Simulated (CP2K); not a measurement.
# AM1 run of SiH3S (SMILES [SiH3][S])

What is the vertical electron affinity of SiH3S at AM1? 

The results are computed with CP2K 2026.2.

3 further runs of the same task are left out: 3 that didn't finish.

## 1. The structure to begin with

SiH3S has 5 atoms, charge 0, and is taken as a doublet. As SMILES, `[SiH3][S]`. Geometry: relaxed at GFN2-xTB.

Bond lengths: Si1–S2 2.119 Å, Si1–H3 1.456 Å, Si1–H4 1.457 Å, Si1–H5 1.457 Å. Angles: S2–Si1–H3 107.0°, S2–Si1–H4 106.7°, S2–Si1–H5 106.6°, H3–Si1–H4 112.0°, H3–Si1–H5 112.2°, H4–Si1–H5 111.9°.

## 2. Energy and forces at AM1

molecule.xyz reads:

```xyz
5

Si    -0.167770     0.029220    -0.022990
S      1.896460    -0.340120     0.280510
H     -0.884570    -0.664450     1.038200
H     -0.497250    -0.498140    -1.340140
H     -0.346870     1.473500     0.044420
```

mol.inp reads:

```
&FORCE_EVAL
  METHOD Quickstep
  &DFT
    CHARGE 0
    MULTIPLICITY 2
    UKS T
    &QS
      METHOD AM1
      EPS_DEFAULT 1.0E-10
      &SE
        &COULOMB
          CUTOFF [angstrom] 50
          RC_RANGE [angstrom] 0
        &END
        &EXCHANGE
          CUTOFF [angstrom] 50
          RC_RANGE [angstrom] 0
        &END
      &END
    &END
    &POISSON
      PERIODIC NONE
      POISSON_SOLVER ANALYTIC
    &END
    &SCF
      SCF_GUESS ATOMIC
      EPS_SCF 1.0E-07
      MAX_SCF 50
      &OT ON
        MINIMIZER DIIS
        PRECONDITIONER FULL_ALL
      &END
      &OUTER_SCF
        EPS_SCF 1.0E-07
        MAX_SCF 10
      &END
    &END
    &PRINT
      &MOMENTS
        PERIODIC F
        REFERENCE COM
        MAX_MOMENT 1
      &END
      &MO_CUBES
        NLUMO 3
        NHOMO -1
        WRITE_CUBE F
      &END
      &HIRSHFELD OFF
      &END
    &END
  &END
  &SUBSYS
    &CELL
      ABC [angstrom] 14.8 14.1 14.4
      PERIODIC NONE
    &END
    &TOPOLOGY
      COORD_FILE_NAME molecule.xyz
      COORD_FILE_FORMAT XYZ
      &CENTER_COORDINATES
      &END
    &END
  &END
  &PRINT
    &FORCES ON
    &END
  &END
&END
&GLOBAL
  PROJECT_NAME mol
  RUN_TYPE ENERGY_FORCE
  PRINT_LEVEL MEDIUM
&END
```

On the command line:

```sh
OMP_NUM_THREADS=1 cp2k.psmp -i mol.inp > mol.out 2>&1
```

Output:

```text
CP2K| version string:                                       CP2K version 2026.2
[...]
 GLOBAL| Method name                                                        CP2K
[...]
 GLOBAL| Run type                                                   ENERGY_FORCE
[...]
                             - Atoms:                                          5
[...]
                             - Spherical basis functions:                     11
[...]
 Number of electrons:                                                          7
[...]
     1 OT DIIS     0.15E+00    0.0     0.11733564       -10.3704004743 -1.04E+01
[...]
    50 OT DIIS     0.15E+00    0.0     0.00000002       -11.6668118470 -7.80E-09
  *** SCF run converged in    50 steps ***
  Core-core repulsion energy [eV]:                            333.89110707236063
  Core Hamiltonian energy [eV]:                              -483.13326224667196
  Two-electron integral energy [eV]:                         -336.45588075214567
  Electronic energy [eV]:                                    -651.36120262274471
  Total energy [eV]:                                         -317.47009555038414
  Atomic reference energy [eV]:                               319.28089631968993
  Heat of formation [kcal/mol]:                                41.75806106309923
[...]
 SE_DIPOLE| Moment [Debye]          1.73725425      -0.42018824       0.40381110
 SE_DIPOLE| Derivative [a.u.]       0.00000000       0.00000000       0.00000000
 *** WARNING in qs_scf_post_se.F:140 :: Printing of MO cube files not ***
 *** implemented for Semi-Empirical method.                           ***
 ENERGY| Total FORCE_EVAL ( QS ) energy [hartree]            -11.666811847249503
 FORCES| Atomic forces [hartree/bohr]
 FORCES|   Atom     x               y               z               |f|
 FORCES|      1 -2.19281249E-02  2.58755145E-03 -1.33596431E-03   2.21206438E-02
 FORCES|      2  3.49420785E-02 -5.28185896E-03  3.76438501E-03   3.55389572E-02
 FORCES|      3 -6.20945612E-03  3.12919200E-04  3.25104543E-04   6.22582980E-03
 FORCES|      4 -3.52492674E-03 -5.43954619E-04 -2.65898466E-03   4.44872955E-03
 FORCES|      5 -3.27957080E-03  2.92534294E-03 -9.45405803E-05   4.39569719E-03
 FORCES| Sum     8.32667268E-17  1.38777878E-17 -6.24500451E-17
 FORCES| Total atomic force                                       1.05004519E-16
[...]
```

It took 2.2 s on 1 thread of Intel Xeon 6975P-C (Granite Rapids), shared host; peak memory 0.19 GiB.

## 3. The singlet anion

molecule.xyz is that of step 2.

calc.inp reads:

```
&GLOBAL
    PROJECT calc
    RUN_TYPE ENERGY_FORCE
    PRINT_LEVEL MEDIUM
&END GLOBAL

&FORCE_EVAL
    METHOD QS
    &DFT
        CHARGE -1
        &QS
            METHOD AM1
            EPS_DEFAULT 1.0E-10
            &SE
                &COULOMB
                    CUTOFF [angstrom] 50
                    RC_RANGE [angstrom] 0
                &END COULOMB
                &EXCHANGE
                    CUTOFF [angstrom] 50
                    RC_RANGE [angstrom] 0
                &END EXCHANGE
            &END SE
        &END QS
        ! no periodic images
        &POISSON
            PERIODIC NONE
            POISSON_SOLVER ANALYTIC
        &END POISSON
        ! self-consistent field
        &SCF
            SCF_GUESS ATOMIC
            EPS_SCF 1.0E-07
            MAX_SCF 30
            &OT
                MINIMIZER DIIS
                PRECONDITIONER FULL_ALL
            &END OT
            &OUTER_SCF
                EPS_SCF 1.0E-07
                MAX_SCF 8
            &END OUTER_SCF
        &END SCF
        ! extra output
        &PRINT
            &MOMENTS
                PERIODIC F
                REFERENCE COM
                MAX_MOMENT 1
            &END MOMENTS
            &MO_CUBES
                NLUMO 3
                NHOMO -1
                WRITE_CUBE F
            &END MO_CUBES
            &HIRSHFELD OFF
            &END HIRSHFELD
        &END PRINT
    &END DFT
    &SUBSYS
        ! box in angstrom
        &CELL
            ABC 14.8 14.1 14.4
            PERIODIC NONE
        &END CELL
        &TOPOLOGY
            COORD_FILE_NAME molecule.xyz
            COORD_FILE_FORMAT XYZ
            &CENTER_COORDINATES
            &END CENTER_COORDINATES
        &END TOPOLOGY
    &END SUBSYS
    &PRINT
        &FORCES ON
        &END FORCES
    &END PRINT
&END FORCE_EVAL
```

On the command line:

```sh
OMP_NUM_THREADS=1 cp2k.psmp calc.inp > calc.out
```

Output:

```text
CP2K| version string:                                       CP2K version 2026.2
[...]
 GLOBAL| Method name                                                        CP2K
[...]
 GLOBAL| Run type                                                   ENERGY_FORCE
[...]
                             - Atoms:                                          5
[...]
                             - Spherical basis functions:                     11
[...]
 Number of electrons:                                                         14
[...]
     1 OT DIIS     0.15E+00    0.0     0.24266157       -10.4696391432 -1.05E+01
[...]
     5 OT DIIS     0.15E+00    0.0     0.00000009       -11.7682642070 -7.43E-12
  *** SCF run converged in     5 steps ***
  Core-core repulsion energy [eV]:                            333.89110707236063
  Core Hamiltonian energy [eV]:                              -522.30317269765021
  Two-electron integral energy [eV]:                         -263.63737807350708
  Electronic energy [eV]:                                    -654.12186173440375
  Total energy [eV]:                                         -320.23075466204301
  Atomic reference energy [eV]:                               319.28089631968993
  Heat of formation [kcal/mol]:                               -21.90425547283138
[...]
 SE_DIPOLE| Moment [Debye]          4.65157936      -0.82943112       0.67580824
 SE_DIPOLE| Derivative [a.u.]       0.00000000       0.00000000       0.00000000
 *** WARNING in qs_scf_post_se.F:140 :: Printing of MO cube files not ***
 *** implemented for Semi-Empirical method.                           ***
 ENERGY| Total FORCE_EVAL ( QS ) energy [hartree]            -11.768264206999927
 FORCES| Atomic forces [hartree/bohr]
 FORCES|   Atom     x               y               z               |f|
 FORCES|      1  1.61096028E-02 -2.66837682E-03  2.11960946E-03   1.64660949E-02
 FORCES|      2  1.38010235E-02 -2.56897340E-03  2.16434232E-03   1.42039520E-02
 FORCES|      3 -1.02007454E-02  9.85566257E-04 -1.89725476E-04   1.02500021E-02
 FORCES|      4 -9.91968885E-03  1.05701538E-03 -2.87592342E-03   1.03821214E-02
 FORCES|      5 -9.79019203E-03  3.19476858E-03 -1.21830287E-03   1.03700853E-02
 FORCES| Sum     1.11022302E-16  5.55111512E-17  3.46944695E-17
 FORCES| Total atomic force                                       1.28884234E-16
[...]
```

Run time: 1 s. Hardware: 1 thread of Intel Xeon 6975P-C (Granite Rapids), shared host; peak memory 0.19 GiB.

## 4. Results

Level: AM1.

| quantity | value |
| --- | --- |
| doublet SiH3S: total energy | -11.66681 Eh |
| doublet SiH3S: dipole moment | 1.83 D |
| doublet SiH3S: heat of formation at this unrelaxed shape | 41.8 kcal/mol |
| doublet SiH3S: largest force on an atom | 1.827 eV/Å |
| singlet anion: total energy | -11.76826 Eh |
| singlet anion: heat of formation at this unrelaxed shape | -21.9 kcal/mol |
| singlet anion: largest force on an atom | 0.847 eV/Å |
| vertical electron affinity (to the singlet anion) | 2.761 eV |

At fixed nuclei the extra electron is bound by 2.76 eV (266 kJ/mol). The largest force (doublet SiH3S) is 1.83 eV/Å: the shape isn't a stationary point for this species at this level. 
